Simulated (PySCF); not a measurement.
**BNH3S (SMILES N[B]S): ROHF-D4/pob-TZVP**

What is the vertical doublet–quartet gap of BNH3S at ROHF-D4/pob-TZVP? Input form: a Python script.

Program for the calculation: PySCF 2.14.0.

5 further runs of the same task are left out: 3 that didn't finish, 2 set aside as unsound or not needed.

## Step 1: The structure to begin with

The species is BNH3S (6 atoms), meant as a doublet with charge 0. SMILES: `N[B]S`. The coordinates come from a PBE0-D4/def2-TZVP relaxation. This is a higher conformer, about 7 kJ/mol above the lowest found by a separate search.

Bond lengths: N1–B2 1.380 Å, B2–S3 1.779 Å, N1–H4 1.005 Å, N1–H5 1.010 Å, S3–H6 1.355 Å. Angles: N1–B2–S3 132.0°, B2–N1–H4 122.5°, B2–N1–H5 124.0°, B2–S3–H6 100.0°, H4–N1–H5 113.6°.

## Step 2: Energy and forces at ROHF-D4/pob-TZVP

The input, job.py:

```python
import pyscf.grad
from pyscf import gto, scf

mol = gto.M(
    atom='''
N
B 1 1.380279
S 2 1.779439 1 132.00294
H 1 1.005359 2 122.45641 3 179.989
H 1 1.010195 4 113.5551 2 179.98879
H 3 1.355171 2 100.01381 1 0.00326
''',
    basis='pob-tzvp',
    max_memory=1860,
    verbose=4,
    spin=1,
)

calc0 = scf.ROHF(mol)
calc0.max_cycle = 100
calc0.disp = 'd4'
calc0.kernel()
if not calc0.converged:
    calc0 = calc0.newton().run(calc0.mo_coeff, calc0.mo_occ)

energy = calc0.e_tot
print('Final energy', energy)
grad = calc0.Gradients().kernel()
calc0.analyze()
```

Started as:

```console
$ OMP_NUM_THREADS=1 python job.py
```

Output:

```text
PySCF version 2.14.0

[INPUT] num. atoms = 6
[INPUT] num. electrons = 31
[INPUT] charge = 0
[INPUT] spin (= nelec alpha-beta = 2S) = 1
[INPUT] symmetry False subgroup None
[INPUT] Mole.unit = angstrom
[INPUT] Symbol           X                Y                Z      unit          X                Y                Z       unit  Magmom
[INPUT]  1 N      0.000000000000   0.000000000000   0.000000000000 AA    0.000000000000   0.000000000000   0.000000000000 Bohr   0.0
[INPUT]  2 B      1.380279000000   0.000000000000   0.000000000000 AA    2.608349285489   0.000000000000   0.000000000000 Bohr   0.0
[INPUT]  3 S      2.571023950388   0.000000000000   1.322319786529 AA    4.858531125931   0.000000000000   2.498822245633 Bohr   0.0
[INPUT]  4 H     -0.539533759165   0.000162866111  -0.848321881762 AA   -1.019571039780   0.000307772346  -1.603096022006 Bohr   0.0
[INPUT]  5 H     -0.564725607661   0.000020369202   0.837603083603 AA   -1.067176734008   0.000038492213   1.582840429101 Bohr   0.0
[INPUT]  6 H      1.737009600057  -0.000075931513   2.390452969665 AA    3.282472419848  -0.000143489764   4.517301426320 Bohr   0.0

nuclear repulsion = 81.7052175304207
number of shells = 38
number of NR pGTOs = 133
number of NR cGTOs = 76
basis = pob-tzvp
ecp = {}

******** <class 'pyscf.scf.rohf.ROHF'> ********
method = ROHF
initial guess = minao
damping factor = 0
level_shift factor = 0
DIIS = <class 'pyscf.scf.diis.CDIIS'>
diis_start_cycle = 1
diis_space = 8
diis_damp = 0
SCF conv_tol = 1e-09
SCF conv_tol_grad = None
SCF max_cycles = 100
direct_scf = True
direct_scf_tol = 1e-13
num. doubly occ = 15  num. singly occ = 1
Set gradient conv threshold to 3.16228e-05
Calc dispersion correction with DFTD4.
Parameters: xc=hf, atm=True
init E= -478.507212304555
  HOMO = -0.0559178299605634  LUMO = 0.112994435429123  gap/eV = 4.59634
cycle= 1 E= -478.232319895462  delta_E= 0.275  |g|= 0.326  |ddm|= 2.09
  HOMO = -0.0720913411649278  LUMO = 0.207862229014937  gap/eV = 7.61792
cycle= 2 E= -478.284250906198  delta_E= -0.0519  |g|= 0.0863  |ddm|= 0.708
  HOMO = -0.0543773875549043  LUMO = 0.213132282613206  gap/eV = 7.27931
cycle= 3 E= -478.289235155028  delta_E= -0.00498  |g|= 0.0293  |ddm|= 0.188
  HOMO = -0.0555475711254942  LUMO = 0.214392751339393  gap/eV = 7.34545
cycle= 4 E= -478.289789017116  delta_E= -0.000554  |g|= 0.00957  |ddm|= 0.071
  HOMO = -0.0543174212232707  LUMO = 0.214821472762885  gap/eV = 7.32364
cycle= 5 E= -478.289820209854  delta_E= -3.12e-05  |g|= 0.00239  |ddm|= 0.0103
  HOMO = -0.054479729916995  LUMO = 0.214799158560922  gap/eV = 7.32745
cycle= 6 E= -478.289822665635  delta_E= -2.46e-06  |g|= 0.000668  |ddm|= 0.0034
  HOMO = -0.0545713802095769  LUMO = 0.214786772280156  gap/eV = 7.32961
cycle= 7 E= -478.28982287532  delta_E= -2.1e-07  |g|= 0.000176  |ddm|= 0.000985
  HOMO = -0.0545431097143343  LUMO = 0.214791344168344  gap/eV = 7.32896
cycle= 8 E= -478.289822898969  delta_E= -2.36e-08  |g|= 5.05e-05  |ddm|= 0.000353
  HOMO = -0.0545616294079103  LUMO = 0.214796111282066  gap/eV = 7.32960
cycle= 9 E= -478.289822900882  delta_E= -1.91e-09  |g|= 1.67e-05  |ddm|= 9.69e-05
  HOMO = -0.0545532725721642  LUMO = 0.214795209806187  gap/eV = 7.32935
cycle= 10 E= -478.289822901105  delta_E= -2.23e-10  |g|= 5.05e-06  |ddm|= 4.6e-05
  HOMO = -0.0545550766744611  LUMO = 0.214795600216355  gap/eV = 7.32941
Extra cycle  E= -478.289822901123  delta_E= -1.76e-11  |g|= 2.28e-06  |ddm|= 8.98e-06
converged SCF energy = -478.289822901123
Final energy -478.2898229011227

******** <class 'pyscf.grad.rohf.Gradients'> for <class 'pyscf.scf.rohf.ROHF'> ********
unit = Eh/Bohr
Calc dispersion correction with DFTD4.
Parameters: xc=hf, atm=True
--------------- ROHF gradients ---------------
         x                y                z
0 N     0.0155804329    -0.0000054143    -0.0091983734
1 B     0.0046987930    -0.0000028324     0.0189552690
2 S    -0.0056141513     0.0000024284    -0.0078946212
3 H    -0.0082789568     0.0000052790    -0.0121880769
4 H    -0.0073801949     0.0000008669     0.0150252194
5 H     0.0009940770    -0.0000003277    -0.0046994170
----------------------------------------------
**** SCF Summaries ****
Total Energy =                        -478.289822901122704
Nuclear Repulsion Energy =              81.705217530420668
One-electron Energy =                 -820.463433219483591
Two-electron Energy =                  260.481934133898676
Two-electron Coulomb Energy =          297.131433915258071
DFT Exchange-Correlation Energy =      -36.649499781359395
HOMO-LUMO gap [eV] =                     7.329405243624301
Empirical Dispersion Energy =           -0.013541345958455
**** MO energy ****
                Roothaan           | alpha              | beta
MO #1   energy= -91.975153142092   | -91.9754644559541  | -91.9748418282306  occ= 2
MO #2   energy= -15.5464994880166  | -15.5470256141769  | -15.545973361856   occ= 2
MO #3   energy= -9.03108532071493  | -9.03157980477129  | -9.03059083665995  occ= 2
MO #4   energy= -7.59672480477048  | -7.60771909763319  | -7.58573051194404  occ= 2
MO #5   energy= -6.70649350759505  | -6.70695390104868  | -6.70603311414138  occ= 2
MO #6   energy= -6.70518796134041  | -6.70561827239449  | -6.70475765029137  occ= 2
MO #7   energy= -6.70377658247565  | -6.70399712370917  | -6.70355604124206  occ= 2
MO #8   energy= -1.16052987008018  | -1.1648068997133   | -1.15625284122477  occ= 2
MO #9   energy= -0.974833720401922 | -0.980546281061268 | -0.969121159971382 occ= 2
MO #10  energy= -0.685508915480983 | -0.694834813545116 | -0.676183053417927 occ= 2
MO #11  energy= -0.674261434798932 | -0.680076763293947 | -0.668446118903754 occ= 2
MO #12  energy= -0.567125954067908 | -0.577242806807936 | -0.557009196352709 occ= 2
MO #13  energy= -0.453140828729679 | -0.456168062173926 | -0.45011359528547  occ= 2
MO #14  energy= -0.448484595095988 | -0.452202764907521 | -0.444766428414377 occ= 2
MO #15  energy= -0.35662852127447  | -0.357890115854995 | -0.355366926694026 occ= 2
MO #16  energy= -0.0545550766744611 | -0.328703031377176 | 0.219593209437652  occ= 1
MO #17  energy= 0.214795600216355  | 0.208371414673429  | 0.221219667664602  occ= 0
MO #18  energy= 0.252068472405871  | 0.249867328104596  | 0.254269611986277  occ= 0
MO #19  energy= 0.256959091311509  | 0.23724716474272   | 0.276671017880661  occ= 0
MO #20  energy= 0.298896038030581  | 0.291587597944495  | 0.306204489286895  occ= 0
MO #21  energy= 0.344499357902539  | 0.342188903796989  | 0.346809782549214  occ= 0
MO #22  energy= 0.391261954171743  | 0.389519752028674  | 0.393004156870902  occ= 0
MO #23  energy= 0.433028340423529  | 0.430903568295749  | 0.435153114617609  occ= 0
MO #24  energy= 0.455659487328536  | 0.454949779233765  | 0.456369195423363  occ= 0
MO #25  energy= 0.464028562473928  | 0.461360310712775  | 0.466696813859779  occ= 0
MO #26  energy= 0.500014088824395  | 0.494637006136118  | 0.505391187551578  occ= 0
MO #27  energy= 0.516649641583769  | 0.515862520940504  | 0.517436762227082  occ= 0
MO #28  energy= 0.628277133772362  | 0.61516940542388   | 0.641384863283214  occ= 0
MO #29  energy= 0.65230292834761   | 0.630652948772602  | 0.673952823770158  occ= 0
MO #30  energy= 0.750054689171759  | 0.74806054512185   | 0.752048833175189  occ= 0
MO #31  energy= 0.767210400719809  | 0.764079390807528  | 0.7703414096163    occ= 0
MO #32  energy= 0.825313452061483  | 0.824476527414846  | 0.826150376708161  occ= 0
MO #33  energy= 0.860540188139147  | 0.856325346034759  | 0.864755030243653  occ= 0
MO #34  energy= 0.893190490008759  | 0.888533320891991  | 0.897847656672293  occ= 0
MO #35  energy= 0.926658947662165  | 0.925454100290579  | 0.927863795033804  occ= 0
MO #36  energy= 0.984682238074669  | 0.977755850112228  | 0.991608631961613  occ= 0
MO #37  energy= 1.07972649311652   | 1.07296388333418   | 1.08648910725736   occ= 0
MO #38  energy= 1.13497373187647   | 1.12628353650669   | 1.14366392724626   occ= 0
MO #39  energy= 1.17018174738304   | 1.15798435488597   | 1.18237913925497   occ= 0
MO #40  energy= 1.20312336567998   | 1.19922797790905   | 1.2070187537067    occ= 0
MO #41  energy= 1.2335172988322    | 1.22870904530683   | 1.2383255532689    occ= 0
MO #42  energy= 1.25513187239982   | 1.24733456459911   | 1.2629291802005    occ= 0
MO #43  energy= 1.29745641214952   | 1.2707122500706    | 1.32420057610227   occ= 0
MO #44  energy= 1.48486838569044   | 1.47575311958642   | 1.49398365519059   occ= 0
MO #45  energy= 1.52551946670499   | 1.51828880822466   | 1.53275012818342   occ= 0
MO #46  energy= 1.73861974690318   | 1.73500576174462   | 1.74223373153438   occ= 0
MO #47  energy= 1.80271184867415   | 1.79358658814482   | 1.81183710687147   occ= 0
MO #48  energy= 1.82471507548516   | 1.82071365437532   | 1.8287164965949    occ= 0
MO #49  energy= 1.86439557989893   | 1.85630085427643   | 1.87249030768881   occ= 0
MO #50  energy= 1.93652052111265   | 1.91906200347363   | 1.95397903875168   occ= 0
MO #51  energy= 1.96909153072233   | 1.95452805914298   | 1.98365500872142   occ= 0
MO #52  energy= 2.0582634060303    | 2.05509979667911   | 2.06142701538154   occ= 0
MO #53  energy= 2.31593274514127   | 2.30538068414774   | 2.32648480613441   occ= 0
MO #54  energy= 2.31836424634387   | 2.30651190785415   | 2.33021658337347   occ= 0
MO #55  energy= 2.32928125175941   | 2.32567820989963   | 2.33288429361917   occ= 0
MO #56  energy= 2.48454734549807   | 2.48187691727548   | 2.4872177740528    occ= 0
MO #57  energy= 2.50003571677367   | 2.4941287984179    | 2.50594263512947   occ= 0
MO #58  energy= 2.55504181162002   | 2.5536642121512    | 2.55641941109202   occ= 0
MO #59  energy= 2.635964199589     | 2.62393486148123   | 2.64799353806546   occ= 0
MO #60  energy= 2.79382616450769   | 2.79056555677305   | 2.79708677242293   occ= 0
MO #61  energy= 2.83046487076864   | 2.81972865061774   | 2.84120109208234   occ= 0
MO #62  energy= 2.88690744469447   | 2.88124302927767   | 2.89257186022648   occ= 0
MO #63  energy= 2.95540450406718   | 2.95257946191805   | 2.95822954630545   occ= 0
MO #64  energy= 3.20390035212708   | 3.19944813712239   | 3.20835256708699   occ= 0
MO #65  energy= 3.54982705390262   | 3.54788317274477   | 3.55177093506117   occ= 0
MO #66  energy= 3.65056943682825   | 3.64868349554715   | 3.65245537810951   occ= 0
MO #67  energy= 3.83038287055804   | 3.82857794639468   | 3.83218779473133   occ= 0
MO #68  energy= 4.34061853670223   | 4.33532228595307   | 4.34591478745134   occ= 0
MO #69  energy= 4.49290944075878   | 4.47309909591053   | 4.51271978580192   occ= 0
MO #70  energy= 4.72446720095763   | 4.71941625291323   | 4.72951814893105   occ= 0
MO #71  energy= 5.32331477142342   | 5.3229127656635    | 5.32371677718339   occ= 0
MO #72  energy= 5.47304874184331   | 5.47250167224305   | 5.47359581144246   occ= 0
MO #73  energy= 5.62682109461728   | 5.625615040005     | 5.62802714923955   occ= 0
MO #74  energy= 16.4100804022897   | 16.402319789727    | 16.4178410148584   occ= 0
MO #75  energy= 17.0659760619606   | 17.0650237618138   | 17.0669283621089   occ= 0
MO #76  energy= 31.7982501921224   | 31.7977099306398   | 31.7987904536049   occ= 0
 ** Mulliken pop on meta-lowdin orthogonal AOs  **
 ** Mulliken pop  **
pop of  0 N 1s            1.99998
pop of  0 N 2s            1.20728
pop of  0 N 3s            0.00152
pop of  0 N 4s            0.00003
pop of  0 N 2px           1.27911
pop of  0 N 2py           1.72414
pop of  0 N 2pz           1.22881
pop of  0 N 3px           0.00220
pop of  0 N 3py           0.02725
pop of  0 N 3pz           0.00223
pop of  0 N 4px           0.00159
pop of  0 N 4py           0.00003
pop of  0 N 4pz           0.00233
pop of  0 N 3dxy          0.00003
pop of  0 N 3dyz          0.00005
pop of  0 N 3dz^2         0.00203
pop of  0 N 3dxz          0.00099
pop of  0 N 3dx2-y2       0.00209
pop of  1 B 1s            1.99990
pop of  1 B 2s            0.90962
pop of  1 B 3s            0.00563
pop of  1 B 4s            0.00006
pop of  1 B 2px           0.80012
pop of  1 B 2py           0.36124
pop of  1 B 2pz           0.82895
pop of  1 B 3px           0.01688
pop of  1 B 3py           0.00165
pop of  1 B 3pz           0.00685
pop of  1 B 4px           0.00117
pop of  1 B 4py           0.00002
pop of  1 B 4pz           0.00059
pop of  1 B 3dxy          0.00269
pop of  1 B 3dyz          0.00058
pop of  1 B 3dz^2         0.00166
pop of  1 B 3dxz          0.00205
pop of  1 B 3dx2-y2       0.00217
pop of  2 S 1s            2.00000
pop of  2 S 2s            1.99995
pop of  2 S 3s            1.68178
pop of  2 S 4s            0.00350
pop of  2 S 5s            0.00173
pop of  2 S 2px           1.99985
pop of  2 S 2py           1.99988
pop of  2 S 2pz           1.99981
pop of  2 S 3px           1.46281
pop of  2 S 3py           1.87163
pop of  2 S 3pz           1.02831
pop of  2 S 4px           0.00419
pop of  2 S 4py           0.00030
pop of  2 S 4pz           0.01810
pop of  2 S 5px           0.00241
pop of  2 S 5py           0.00482
pop of  2 S 5pz           0.00067
pop of  2 S 3dxy          0.00194
pop of  2 S 3dyz          0.00037
pop of  2 S 3dz^2         0.00302
pop of  2 S 3dxz          0.01757
pop of  2 S 3dx2-y2       0.00557
pop of  3 H 1s            0.74331
pop of  3 H 2s            0.00640
pop of  3 H 3s            0.00478
pop of  3 H 2px           0.00056
pop of  3 H 2py           0.00148
pop of  3 H 2pz           0.00149
pop of  4 H 1s            0.75796
pop of  4 H 2s            0.00598
pop of  4 H 3s            0.00492
pop of  4 H 2px           0.00057
pop of  4 H 2py           0.00146
pop of  4 H 2pz           0.00136
pop of  5 H 1s            0.92718
pop of  5 H 2s            0.00530
pop of  5 H 3s            0.00132
pop of  5 H 2px           0.00162
pop of  5 H 2py           0.00044
pop of  5 H 2pz           0.00216
 ** Mulliken atomic charges  **
charge of    0N =     -0.48169
charge of    1B =      0.05817
charge of    2S =     -0.10820
charge of    3H =      0.24198
charge of    4H =      0.22776
charge of    5H =      0.06198
Dipole moment(X, Y, Z, Debye): -2.50081,  0.00021, -0.36403
```

It took 2.8 s on 1 thread of Intel Xeon 6975P-C (Granite Rapids), shared host; peak memory 0.15 GiB.

(Part 1 of 2 ends here.)
